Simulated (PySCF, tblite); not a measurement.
Isomers of C6H9 (doublet state). Method: GFN2-xTB as coded in tblite; computed harmonic values from a numerical Hessian at the method's own geometry, unscaled. The method is semi-empirical: single wavenumbers can be off by several per cent or more. One conformer each. Open shells enter through the occupations alone, without spin polarisation, and single modes of such species can be off by tens of per cent.

Electronic energies: B3LYP/pcH-1 single points on the GFN2-xTB geometries (PySCF, gas phase).

| SMILES | electronic energy, lowest = 0 (kJ/mol) |
| --- | --- |
| [CH2]CC(C)=C=C | 85.2 |
| [CH2]/C=C\C1CC1 | 3.4 |
| [H]/[C]=C\C1(C)CC1 | 129.9 |
| C=C=C(C)[CH]C | 14.8 |
| CC#C[C](C)C | 0.0 |
| C1C[C]1C1CC1 | 119.8 |
| C[C]1C=C[C@@H]1C | 26.3 |
| [CH2][C@@H]1C=C[C@H]1C | 86.1 |

Question: How do GFN2-xTB zero-point energies change the relative energies?

Answer: 
```json
{"SMILES": "CC#C[C](C)C", "ZPE (kJ/mol)": "326.7", "of it from modes above 1550 cm⁻¹": "173.8", "electronic (kJ/mol)": "0.0", "with ZPE, lowest = 0 (kJ/mol)": "0.0", "lowest mode (cm⁻¹)": "20", "rings": "0"}
{"SMILES": "[CH2]/C=C\\C1CC1", "ZPE (kJ/mol)": "334.0", "of it from modes above 1550 cm⁻¹": "166.5", "electronic (kJ/mol)": "3.4", "with ZPE, lowest = 0 (kJ/mol)": "10.7", "lowest mode (cm⁻¹)": "58", "rings": "1"}
{"SMILES": "C=C=C(C)[CH]C", "ZPE (kJ/mol)": "325.1", "of it from modes above 1550 cm⁻¹": "173.9", "electronic (kJ/mol)": "14.8", "with ZPE, lowest = 0 (kJ/mol)": "13.2", "lowest mode (cm⁻¹)": "52", "rings": "0"}
{"SMILES": "C[C]1C=C[C@@H]1C", "ZPE (kJ/mol)": "333.0", "of it from modes above 1550 cm⁻¹": "172.1", "electronic (kJ/mol)": "26.3", "with ZPE, lowest = 0 (kJ/mol)": "32.6", "lowest mode (cm⁻¹)": "84", "rings": "1"}
{"SMILES": "[CH2]CC(C)=C=C", "ZPE (kJ/mol)": "323.5", "of it from modes above 1550 cm⁻¹": "176.3", "electronic (kJ/mol)": "85.2", "with ZPE, lowest = 0 (kJ/mol)": "82.1", "lowest mode (cm⁻¹)": "58", "rings": "0"}
{"SMILES": "[CH2][C@@H]1C=C[C@H]1C", "ZPE (kJ/mol)": "329.9", "of it from modes above 1550 cm⁻¹": "174.6", "electronic (kJ/mol)": "86.1", "with ZPE, lowest = 0 (kJ/mol)": "89.4", "lowest mode (cm⁻¹)": "104", "rings": "1"}
{"SMILES": "C1C[C]1C1CC1", "ZPE (kJ/mol)": "335.9", "of it from modes above 1550 cm⁻¹": "173.6", "electronic (kJ/mol)": "119.8", "with ZPE, lowest = 0 (kJ/mol)": "129.1", "lowest mode (cm⁻¹)": "70", "rings": "2"}
{"SMILES": "[H]/[C]=C\\C1(C)CC1", "ZPE (kJ/mol)": "331.3", "of it from modes above 1550 cm⁻¹": "175.3", "electronic (kJ/mol)": "129.9", "with ZPE, lowest = 0 (kJ/mol)": "134.5", "lowest mode (cm⁻¹)": "63", "rings": "1"}
```

The zero-point energies span 12.4 kJ/mol, from `[CH2]CC(C)=C=C` to `C1C[C]1C1CC1`. The order is unchanged.

Question: And how do the electronic energies of GFN2-xTB itself compare?

Answer: `CC#C[C](C)C` 8.0; `[CH2]/C=C\C1CC1` 0.0; `C=C=C(C)[CH]C` 37.1; `C[C]1C=C[C@@H]1C` 8.8; `[CH2]CC(C)=C=C` 124.0; `[CH2][C@@H]1C=C[C@H]1C` 78.6; `C1C[C]1C1CC1` 66.9; `[H]/[C]=C\C1(C)CC1` 116.3 kJ/mol, lowest = 0. Against the energies above, taken from the same isomer `CC#C[C](C)C`, the largest difference is 60.9 kJ/mol.

Question: What do entropy and thermal enthalpy add at 298.15 K and 1 bar (rigid rotor, harmonic oscillator, one conformer each)?

Answer: 
```
                SMILES  point group  symmetry number  S (J/(mol K))  H − H(0) (kJ/mol)  ZPE + H − H(0) − TS (kJ/mol)
       [CH2]/C=C\C1CC1           Cs                1          339.9              19.89                         252.5
      C[C]1C=C[C@@H]1C           C1                1          346.4              21.16                         250.9
        [CH2]CC(C)=C=C           C1                1          370.4              24.22                         237.3
[CH2][C@@H]1C=C[C@H]1C           C1                1          343.3              21.05                         248.7
          C1C[C]1C1CC1           C1                1          334.6              19.06                         255.2
    [H]/[C]=C\C1(C)CC1           Cs                1          343.6              20.86                         249.7
```

S holds R ln(2S + 1) for the spin.

Not tabulated: `CC#C[C](C)C` (lowest mode only 20 cm⁻¹); `C=C=C(C)[CH]C` (point group not settled).

Wall time of the runs with 15 atoms in the input: PySCF (8 runs), 32 to 45 s each. They ran on one thread of various AMD EPYC and Arm Neoverse processors. Each time covers all that its run computed. The hosts were shared with other jobs.
